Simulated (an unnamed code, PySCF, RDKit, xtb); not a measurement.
# Which structure has the formula CH2AlO+?

Task: start from the formula CH2AlO+ (charge +1), draw up candidate structures, narrow them down in stages, and characterise the one that lies lowest at 298.15 K.

The funnel: GFN2-xTB relaxations, single points with a density functional, relaxations at r2SCAN-D4/def2-SVP, harmonic vibrations, and a last energy at a higher level. All values are calculated.

8 further runs of the same task are left out: 8 set aside as unsound or not needed.

### Step 1. Candidates

A program enumerates the bonding patterns with one Lewis structure each (two rings at most, one unusual centre or charged pair), with their diastereomers. O–O, O–halogen and N–halogen bonds and N–N–N chains are not drawn. That gives 9 candidates.

```csv
label,SMILES,spin
c066,[CH2+][Al+][O-],singlet
c298,[CH+]1[O][AlH]1,singlet
c372,O[CH+][Al],singlet
c408,[CH2]1[O][Al+]1,singlet
c475,O[CH+][Al],triplet
c558,O=[CH][AlH+],singlet
c629,[CH2+][O][Al],triplet
c742,[CH2+][O][Al],singlet
c868,O=[C+][AlH2],singlet
```

Candidates are built by distance geometry, with a force field where one applies, in up to four conformers (letters a to d). 6 starts with atoms placed at random are added, to find patterns that the rules miss.

### Step 2. Search with GFN2-xTB

All 17 starts are relaxed the same way. One of them, c372a (enumerated, embedded by distance geometry and UFF), in full:

File start.xyz:

```xyz
5
c372a
C     -0.994920    -0.113337     0.809847
Al    -0.058652     1.117672     2.023537
O     -1.168139     0.235953    -0.464927
H     -2.037936     0.662673    -0.537526
H     -1.273510    -1.114217     1.179623
```

On the command line:

```bash
$ xtb start.xyz --gfn 2 --opt --chrg 1
```

Standard output (excerpt; [...] marks lines left out):

```text
* xtb version 6.7.1
[...]
          :  # basis functions                  20          :
[...]
          :  # electrons                        14          :
[...]
          :  Hamiltonian                  GFN2-xTB          :
[...]
          :  net charge                          1          :
          :  unpaired electrons                  0          :
[...]
   *** convergence criteria satisfied after 25 iterations ***
[...]
   *** GEOMETRY OPTIMIZATION CONVERGED AFTER 14 ITERATIONS ***
[...]
   *** convergence criteria satisfied after 3 iterations ***
[...]
         ::                     SUMMARY                     ::
         :::::::::::::::::::::::::::::::::::::::::::::::::::::
         :: total energy              -7.712356010135 Eh    ::
         :: gradient norm              0.000491885241 Eh/a0 ::
         :: HOMO-LUMO gap              1.094297521245 eV    ::
         ::.................................................::
         :: SCC energy                -7.767648555995 Eh    ::
         :: -> isotropic ES            0.125425253654 Eh    ::
         :: -> anisotropic ES         -0.004970778599 Eh    ::
         :: -> anisotropic XC          0.000033176750 Eh    ::
         :: -> dispersion             -0.001718229763 Eh    ::
         :: repulsion energy           0.055292545860 Eh    ::
         :: add. restraining           0.000000000000 Eh    ::
         :: total charge               1.000000000000 e     ::
         :::::::::::::::::::::::::::::::::::::::::::::::::::::
[...]
         7        2.0000           -0.5937444             -16.1566 (HOMO)
         8                         -0.5535297             -15.0623 (LUMO)
[...]
     #   Z          covCN         q      C6AA      α(0)
     1   6 C        2.605     0.011    27.775     8.619
     2  13 Al       0.832     0.590   342.176    48.230
     3   8 O        1.659    -0.146    16.515     5.486
     4   1 H        0.803     0.375     0.533     1.147
     5   1 H        0.920     0.169     1.269     1.762
[...]
     #   Z sym  total        # sym  WBO       # sym  WBO       # sym  WBO
 ---------------------------------------------------------------------------
     1   6 C    3.503 --     3 O    1.526     2 Al   1.114     5 H    0.864
     2  13 Al   1.373 --     1 C    1.114     3 O    0.172
     3   8 O    2.534 --     1 C    1.526     4 H    0.831     2 Al   0.172
     4   1 H    0.859 --     3 O    0.831
     5   1 H    0.971 --     1 C    0.864
 ---------------------------------------------------------------------------
[...]
molecular dipole:
                 x           y           z       tot (Debye)
 q only:       -1.245       1.454       2.265
   full:       -1.219       1.495       2.174       7.387
molecular quadrupole (traceless):
[...]
          | TOTAL ENERGY               -7.712356010135 Eh   |
          | GRADIENT NORM               0.000491885241 Eh/α |
          | HOMO-LUMO GAP               1.094297521245 eV   |
           -------------------------------------------------
[...]
```

### Step 3. What the search left

17 of the 17 relaxations converged; 5 ended on a minimum already found. 12 distinct structures remain:

| label | start | SMILES after | spin | energy (kcal/mol) | note |
| --- | --- | --- | --- | --- | --- |
| c742a | drawn | [CH2+][O][Al] | singlet | 0.0 |  |
| c868a | drawn | O=[C+][AlH2] | singlet | 27.5 |  |
| c298a | drawn | [CH+]1[O][AlH]1 | singlet | 35.0 |  |
| c656 | random | [C]1[O][AlH2]1 ‡ | singlet | 42.0 |  |
| c558a | drawn | O=[CH][AlH+] | singlet | 42.1 |  |
| c697 | random | [CH][Al][OH] ‡ | singlet | 49.6 |  |
| c493 | random | [CH]1[OH][Al]1 ‡ | singlet | 50.3 |  |
| c372a | drawn | O[CH+][Al] | singlet | 51.8 |  |
| c629b | drawn | [CH2]1[O][Al+]1 | triplet | 57.4 | bonds changed |
| c066a | drawn | [CH2][Al][O] ‡ | singlet | 65.6 |  |
| c475b | drawn | [CH]1[OH][Al]1 ‡ | triplet | 66.3 | bonds changed |
| c874 | random | [CH][OH][Al] ‡ | singlet | 71.6 |  |

‡ marks the bonded skeleton alone, with all bonds drawn single: no Lewis structure was assigned that passes a check against the bond lengths.

GFN2-xTB has no spin polarisation, so it can't rank spin states and is rough for open shells.

### Step 4. Single points on the low minima

A choice of the minima (the low ones first, few conformers of a pattern, up to a cap) and the lowest that fell apart get a single point at r2SCAN-D4/def2-SVP on the tight-binding geometry, and one at HF/STO-3G for comparison. The lowest singlets are also tried as triplets at the same geometry (label ending in t). The first, c742a:

File input.yaml:

```yaml
crystal:
  periodic: [false, false, false]
  atoms:
    - {symbol: C, position_ang: [-1.305722, 0.267755, 0.046908]}
    - {symbol: Al, position_ang: [-0.279052, -0.312844, 2.724339]}
    - {symbol: O, position_ang: [-0.981866, 0.287642, 1.260018]}
    - {symbol: H, position_ang: [-2.267434, -0.149328, -0.257731]}
    - {symbol: H, position_ang: [-0.631773, 0.676561, -0.708725]}
basis:
  gaussian:
    orbitals: def2-SVP
total_charge: 1
hamiltonian:
  xc: {name: r2SCAN}
  dispersion: d4
scf:
  lower_state_search: off
output: {orbitals: {seedname: orbitals}}
```

On the command line:

```bash
$ dft run input.yaml --threads 1 --pin off --max-ram 2610MiB --events-out events.jsonl --progress --plain --runs-dir runs
```

Standard output (excerpt; [...] marks lines left out):

```text
Warning: RAYON_NUM_THREADS=1 ignored (pool sized by the plan → 1); use --threads N
Functional definition: r2SCAN
  name "r2SCAN"
[...]
610 factors; their error is unknown
[...]
mean field -9698.36653389 eV, -356.4083963316 hartree, gradient 8.2e-6 eV, S^2 0.000000; 0 other end points of the search recorded, 0 dependent functions left out
reference -9698.36654431 eV, -356.4083967146 hartree; 14, 14 occupied and 42, 42 virtual orbitals, 610 factors
Total energy: -9698.38207356 eV, -356.4089674038 hartree
Checks for a lower state left out: stability, starts, cluster_reference, orbital_swaps, neighbouring_geometries, increment
```

Wall time 1.2 s (1 thread of Intel Xeon Platinum 8259CL at 2.50GHz (Skylake/Cascade Lake), shared host).

Relative energies in kcal/mol, each column from its lowest structure that stays in one piece:

```csv
label,SMILES,spin,GFN2-xTB,HF/STO-3G,r2SCAN-D4/def2-SVP
c742a,[CH2+][O][Al],singlet,0.0,0.0,0.0
c868a,O=[C+][AlH2],singlet,27.5,5.3,15.1
c298a,[CH+]1[O][AlH]1,singlet,35.0,32.3,25.6
c742at,[CH2+][O][Al],triplet,–,–,36.0
c656,[C]1[O][AlH2]1 ‡,singlet,42.0,38.0,46.6
c298at,[CH+]1[O][AlH]1,triplet,–,–,78.8
c868at,O=[C+][AlH2],triplet,–,–,122.8
```

‡ marks the bonded skeleton alone, with all bonds drawn single: no Lewis structure was assigned that passes a check against the bond lengths.

### Step 5. Relaxing the best candidates

3 candidates are relaxed at r2SCAN-D4/def2-SVP (chosen among the lowest in one piece). The first, c742a:

input.yaml: that of step 4 with these lines changed.

```diff
@@ -9,10 +9,6 @@
 basis:
-  gaussian:
-    orbitals: def2-SVP
+  gaussian: {orbitals: def2-SVP}
 total_charge: 1
-hamiltonian:
-  xc: {name: r2SCAN}
-  dispersion: d4
-scf:
-  lower_state_search: off
-output: {orbitals: {seedname: orbitals}}
+hamiltonian: {xc: r2scan, dispersion: d4}
+scf: {lower_state_search: "off"}
+relax: {f_tol: 0.003}
```

On the command line:

```bash
$ dft run input.yaml --threads 1 --pin off --max-ram 2610MiB --events-out events.jsonl --progress --plain --runs-dir runs
```

Standard output (excerpt; [...] marks lines left out):

```text
Warning: RAYON_NUM_THREADS=1 ignored (pool sized by the plan → 1); use --threads N
[...]
[... 2 set-up lines as earlier in the session ...]
[...]
610 factors; their error is unknown
[...]
mean field -9698.36653383 eV, -356.4083963293 hartree, gradient 6.5e-6 eV, S^2 0.000000; 0 other end points of the search recorded, 0 dependent functions left out
[...]
reference -9698.36654425 eV, -356.4083967123 hartree; 14, 14 occupied and 42, 42 virtual orbitals, 610 factors
relax step   1: F+E_penalty+E_count = -9698.38206307 eV  Δ(F+E_penalty+E_count) = +0.000e0 eV  max|allowed force component| = 3.608e0 eV/Å  Δτ_max = 0.0000 Å  (16 SCF iters, accepted)
[...]
relax step   7: F+E_penalty+E_count = -9698.75893055 eV  Δ(F+E_penalty+E_count) = -9.986e-4 eV  max|allowed force component| = 9.869e-3 eV/Å  Δτ_max = 0.0167 Å  (20 SCF iters, accepted)
[...]
relax step   8: F+E_penalty+E_count = -9698.75893831 eV  Δ(F+E_penalty+E_count) = -7.759e-6 eV  max|allowed force component| = 4.071e-4 eV/Å  Δτ_max = 0.0046 Å  (20 SCF iters, accepted)
Total energy: -9698.75894866 eV, -356.4228173083 hartree
Atom 0 at    -1.316382     0.258778    -0.007671 Å, force    -0.000360    -0.000191    -0.000250 eV/Å
Atom 1 at    -0.235109    -0.249109     2.998656 Å, force    -0.000080     0.000227    -0.000009 eV/Å
Atom 2 at    -0.906685     0.068216     1.132805 Å, force     0.000407    -0.000352     0.000040 eV/Å
Atom 3 at    -2.332733    -0.072038    -0.301553 Å, force     0.000070     0.000231    -0.000051 eV/Å
Atom 4 at    -0.674939     0.763939    -0.757429 Å, force    -0.000037     0.000085     0.000269 eV/Å
Dipole moment:    -0.092623     0.042763    -0.257817 e Å
Checks for a lower state left out: stability, starts, cluster_reference, orbital_swaps, neighbouring_geometries, increment
```

Wall time 11 s (1 thread of Intel Xeon Platinum 8259CL at 2.50GHz (Skylake/Cascade Lake), shared host).

Energy change by step (eV): 0.0000, -0.1346, -0.3054, -0.3503, -0.3665, -0.3759, -0.3769, -0.3769.

After the run. Bond lengths: C1–O3 1.227 Å, Al2–O3 2.008 Å, C1–H4 1.109 Å, C1–H5 1.109 Å. Angles: C1–O3–Al2 179.8°, O3–C1–H4 120.4°, O3–C1–H5 120.4°, H4–C1–H5 119.2°.

### Step 6. Ranking at r2SCAN-D4/def2-SVP

```csv
label,spin,r2SCAN-D4/def2-SVP (kcal/mol),"r2SCAN-D4/def2-SVP, relaxed (kcal/mol)",time
c742a,singlet,0.0,0.0,11 s
c868a,singlet,15.1,21.7,6.6 s
c298a,singlet,25.6,32.8,9.9 s
```

c742a: Bond lengths: C1–O3 1.227 Å, Al2–O3 2.008 Å, C1–H4 1.109 Å, C1–H5 1.109 Å. Angles: C1–O3–Al2 179.8°, O3–C1–H4 120.4°, O3–C1–H5 120.4°, H4–C1–H5 119.2°.

c868a: Bond lengths: C1–Al2 2.195 Å, C1–O3 1.120 Å, Al2–H4 1.557 Å, Al2–H5 1.557 Å. Angles: Al2–C1–O3 179.9°, C1–Al2–H4 103.7°, C1–Al2–H5 103.6°, H4–Al2–H5 152.7°.

c298a: Bond lengths: C1–Al2 1.891 Å, C1–O3 1.267 Å, Al2–O3 1.881 Å, C1–H4 1.108 Å, Al2–H5 1.548 Å. Angles: C1–Al2–O3 39.3°, Al2–C1–O3 69.9°, C1–O3–Al2 70.8°, C1–Al2–H5 178.8°, O3–Al2–H5 139.5°, Al2–C1–H4 169.6°, O3–C1–H4 120.5°.

### Step 7. Harmonic analysis of the finalists

The lowest few in one piece go on as finalists. Harmonic vibrations at r2SCAN-D4/def2-SVP test each finalist and give the zero-point energy and the thermal terms. The first, c742a:

File input.yaml:

```yaml
crystal:
  periodic: [false, false, false]
  atoms:
    - {symbol: C, position_ang: [-1.316382, 0.258778, -0.007671]}
    - {symbol: Al, position_ang: [-0.235109, -0.249109, 2.998656]}
    - {symbol: O, position_ang: [-0.906685, 0.068216, 1.132805]}
    - {symbol: H, position_ang: [-2.332733, -0.072038, -0.301553]}
    - {symbol: H, position_ang: [-0.674939, 0.763939, -0.757429]}
basis:
  gaussian:
    orbitals: def2-SVP
total_charge: 1
hamiltonian:
  xc: r2scan
  dispersion: d4
scf:
  lower_state_search: "off"
phonons: {}
```

On the command line:

```bash
$ dft run input.yaml --threads 1 --pin off --max-ram 2610MiB --events-out events.jsonl --progress --plain --runs-dir runs
```

Standard output (excerpt; [...] marks lines left out):

```text
Warning: RAYON_NUM_THREADS=1 ignored (pool sized by the plan → 1); use --threads N
[... 2 set-up lines as earlier in the session ...]
[...]
610 factors; their error is unknown
[...]
mean field -9698.74377881 eV, -356.4222598268 hartree, gradient 4.6e-6 eV, S^2 0.000000; 0 other end points of the search recorded, 0 dependent functions left out
[...]
reference -9698.74378916 eV, -356.4222602071 hartree; 14, 14 occupied and 42, 42 virtual orbitals, 610 factors
[...]
610 factors; their error is unknown
mean field -9698.74358904 eV, -356.4222528527 hartree, gradient 1.3e-6 eV, S^2 0.000000; 0 other end points of the search recorded, 0 dependent functions left out
[...]
reference -9698.74359939 eV, -356.4222532331 hartree; 14, 14 occupied and 42, 42 virtual orbitals, 610 factors
[...]
610 factors; their error is unknown
[...]
mean field -9698.74372408 eV, -356.4222578152 hartree, gradient 2.7e-6 eV, S^2 0.000000; 0 other end points of the search recorded, 0 dependent functions left out
[...]
reference -9698.74373443 eV, -356.4222581957 hartree; 14, 14 occupied and 42, 42 virtual orbitals, 610 factors
Total energy: -9698.75894871 eV, -356.4228173103 hartree
Atom 0 at    -1.316382     0.258778    -0.007671 Å, force    -0.000334    -0.000205    -0.000198 eV/Å
Atom 1 at    -0.235109    -0.249109     2.998656 Å, force    -0.000077     0.000220    -0.000008 eV/Å
Atom 2 at    -0.906685     0.068216     1.132805 Å, force     0.000386    -0.000328    -0.000004 eV/Å
Atom 3 at    -2.332733    -0.072038    -0.301553 Å, force     0.000057     0.000226    -0.000056 eV/Å
Atom 4 at    -0.674939     0.763939    -0.757429 Å, force    -0.000033     0.000086     0.000266 eV/Å
Dipole moment:    -0.092624     0.042763    -0.257817 e Å
Vibrations: 53.84 80.55 325.06 1230.43 1240.41 1504.92 1746.15 3012.62 3147.77 cm⁻¹, zero-point energy 0.765092 eV
Checks for a lower state left out: stability, starts, cluster_reference, orbital_swaps, neighbouring_geometries, increment
```

Run time: 32 s. Hardware: 1 thread of Intel Xeon Platinum 8259CL at 2.50GHz (Skylake/Cascade Lake), shared host.

### Step 8. Zero-point energy and free-energy terms

At 298.15 K and 1 atm, ideal gas, rigid rotor and harmonic oscillator:

```csv
label,SMILES,spin,point group,lowest mode (cm⁻¹),zero-point (kcal/mol),G − E (kcal/mol)
c742a,[CH2+][O][Al],singlet,C2v,54,17.6,1.0
c868a,O=[C+][AlH2],singlet,C2v,194,12.8,-3.4
c298a,[CH+]1[O][AlH]1,singlet,Cs,380,15.5,-0.4
```

### Step 9. Last filter: a higher level

Single points at CCSD(T)/def2-TZVPP on the refined geometries decide the order.

c742a, CCSD(T)/def2-TZVPP:

input.yaml: that of step 7 with these lines changed.

```diff
@@ -10,9 +10,6 @@
   gaussian:
-    orbitals: def2-SVP
+    orbitals: def2-TZVPP
 total_charge: 1
-hamiltonian:
-  xc: r2scan
-  dispersion: d4
-scf:
-  lower_state_search: "off"
-phonons: {}
+correlation:
+  method: ccsd_t
+  frozen_orbitals: {H: 0, O: 1, C: 1, Al: 5}
```

On the command line:

```bash
$ dft run input.yaml --threads 1 --pin off --max-ram 2610MiB --events-out events.jsonl --progress --plain --runs-dir runs
```

Standard output (excerpt; [...] marks lines left out):

```text
Warning: RAYON_NUM_THREADS=1 ignored (pool sized by the plan → 1); use --threads N
Functional definition: HF
  name "HF"
[...]
808 factors; integrals over basis functions are off by at most 8.0e-4 eV
[...]
mean field -9677.20506932 eV, -355.6307268523 hartree, gradient 1.7e-6 eV, S^2 0.000000; 0 other end points of the search recorded, 0 dependent functions left out
7 core orbitals not correlated: weight in the atoms' cores, before any rotation towards them, 1.000 or more for the frozen orbitals, at most 0.000 for the correlated occupied ones
reference -9677.20506932 eV, -355.6307268523 hartree; 7, 7 occupied and 118, 118 virtual orbitals, 808 factors
second order -11.44399168 eV of doubles, -0.00000000 eV of singles
cycle   1  -11.55421496 eV  change   -1.1e-1 eV  update   1.0e-1
[...]
cycle  10  -12.05714528 eV  change    6.8e-6 eV  update   6.7e-6
perturbative correction -0.46694580 eV, -0.0171599415 hartree
Total energy: -9689.72916040 eV, -356.0909787102 hartree
```

Run time: 11 s. Hardware: 1 thread of Intel Xeon Platinum 8259CL at 2.50GHz (Skylake/Cascade Lake), shared host; peak memory 0.65 GiB.

### Step 10. c868a at CCSD(T)/def2-TZVPP

File input.yaml:

```yaml
crystal:
  periodic: [false, false, false]
  atoms:
    - symbol: C
      position_ang: [-1.854836, -0.069533, 1.561931]
    - symbol: Al
      position_ang: [-0.532872, 0.317869, -0.146801]
    - symbol: O
      position_ang: [-2.529201, -0.268950, 2.433411]
    - symbol: H
      position_ang: [-0.392980, 1.868508, -0.161982]
    - symbol: H
      position_ang: [-0.229396, -1.103697, -0.704803]
basis:
  gaussian:
    orbitals: def2-TZVPP
total_charge: 1
correlation:
  method: ccsd_t
  frozen_orbitals: {H: 0, O: 1, C: 1, Al: 5}
```

On the command line:

```bash
$ dft run input.yaml --threads 1 --pin off --max-ram 2610MiB --events-out events.jsonl --progress --plain --runs-dir runs
```

Standard output (excerpt; [...] marks lines left out):

```text
Warning: RAYON_NUM_THREADS=1 ignored (pool sized by the plan → 1); use --threads N
[... 2 set-up lines as earlier in the session ...]
[...]
812 factors; integrals over basis functions are off by at most 1.7e-3 eV
[...]
mean field -9676.35571240 eV, -355.5995135614 hartree, gradient 1.8e-6 eV, S^2 0.000000; 0 other end points of the search recorded, 0 dependent functions left out
7 core orbitals not correlated: weight in the atoms' cores, before any rotation towards them, 1.000 or more for the frozen orbitals, at most 0.000 for the correlated occupied ones
reference -9676.35571240 eV, -355.5995135614 hartree; 7, 7 occupied and 118, 118 virtual orbitals, 812 factors
second order -11.62000201 eV of doubles, -0.00000000 eV of singles
cycle   1  -11.48878888 eV  change    1.3e-1 eV  update   1.1e-1
[...]
cycle   9  -12.05993689 eV  change   -1.8e-6 eV  update   1.2e-5
perturbative correction -0.51756967 eV, -0.0190203345 hartree
Total energy: -9688.93321896 eV, -356.0617284019 hartree
```

Wall time 9.6 s (1 thread of Intel Xeon Platinum 8259CL at 2.50GHz (Skylake/Cascade Lake), shared host); peak memory 0.64 GiB.

### Step 11. The ranking

Energies in kcal/mol from c742a; G adds the thermal terms to the CCSD(T)/def2-TZVPP energy. The columns left of the relaxed level are at the tight-binding geometries.

```
label           SMILES     spin  GFN2-xTB  HF/STO-3G  r2SCAN-D4/def2-SVP  r2SCAN-D4/def2-SVP, relaxed  HF/def2-TZVPP  MP2/def2-TZVPP  CCSD(T)/def2-TZVPP     G  share at equilibrium     T1
c742a    [CH2+][O][Al]  singlet       0.0        0.0                 0.0                          0.0            0.0             0.0                 0.0   0.0               100.0 %  0.018
c868a     O=[C+][AlH2]  singlet      27.5        5.3                15.1                         21.7           19.6            15.5                18.4  14.0               < 0.1 %  0.017
c298a  [CH+]1[O][AlH]1  singlet      35.0       32.3                25.6                         32.8           41.0            33.0                35.5  34.2               < 0.1 %  0.018
```

Bond lengths: C1–O3 1.227 Å, Al2–O3 2.008 Å, C1–H4 1.109 Å, C1–H5 1.109 Å. Angles: C1–O3–Al2 179.8°, O3–C1–H4 120.4°, O3–C1–H5 120.4°, H4–C1–H5 119.2°.

```xyz
5

C    -1.3164    0.2588   -0.0077
Al   -0.2351   -0.2491    2.9987
O    -0.9067    0.0682    1.1328
H    -2.3327   -0.0720   -0.3016
H    -0.6749    0.7639   -0.7574
```

### Step 12. Density, orbitals and dipole (PBE0/def2-TZVPD)

File input.yaml:

```yaml
basis:
  gaussian: {orbitals: def2-TZVPD}
crystal:
  periodic: [false, false, false]
  atoms:
    - {symbol: C, position_ang: [-1.316382, 0.258778, -0.007671]}
    - {symbol: Al, position_ang: [-0.235109, -0.249109, 2.998656]}
    - {symbol: O, position_ang: [-0.906685, 0.068216, 1.132805]}
    - {symbol: H, position_ang: [-2.332733, -0.072038, -0.301553]}
    - {symbol: H, position_ang: [-0.674939, 0.763939, -0.757429]}
total_charge: 1
hamiltonian: {xc: {name: PBE0}}
output: {forces: true, orbitals: {seedname: orbitals}}
```

On the command line:

```bash
$ dft run input.yaml --threads 1 --pin off --max-ram 2610MiB --events-out events.jsonl --progress --plain --runs-dir runs
```

Standard output (excerpt; [...] marks lines left out):

```text
Warning: RAYON_NUM_THREADS=1 ignored (pool sized by the plan → 1); use --threads N
Functional definition: PBE0
  name "PBE0"
[...]
754 factors; their error is unknown
[...]
mean field -9700.66625288 eV, -356.4929094457 hartree, gradient 4.7e-5 eV, S^2 0.000000; 0 other end points of the search recorded, 0 dependent functions left out
[...]
reference -9700.66627935 eV, -356.4929104185 hartree; 14, 14 occupied and 124, 124 virtual orbitals, 754 factors
Total energy: -9700.66627935 eV, -356.4929104185 hartree
Atom 0 at    -1.316382     0.258778    -0.007671 Å, force     0.067639    -0.032003     0.188975 eV/Å
Atom 1 at    -0.235109    -0.249109     2.998656 Å, force     0.011588    -0.005329     0.032474 eV/Å
Atom 2 at    -0.906685     0.068216     1.132805 Å, force    -0.218426     0.101658    -0.609165 eV/Å
Atom 3 at    -2.332733    -0.072038    -0.301553 Å, force     0.333884     0.101151     0.121045 eV/Å
Atom 4 at    -0.674939     0.763939    -0.757429 Å, force    -0.194683    -0.165477     0.266670 eV/Å
Dipole moment:    -0.076134     0.034964    -0.212058 e Å
```

Run time: 3.6 s. Hardware: 1 thread of Intel Xeon Platinum 8259CL at 2.50GHz (Skylake/Cascade Lake), shared host.

[end of part 1 of 2]
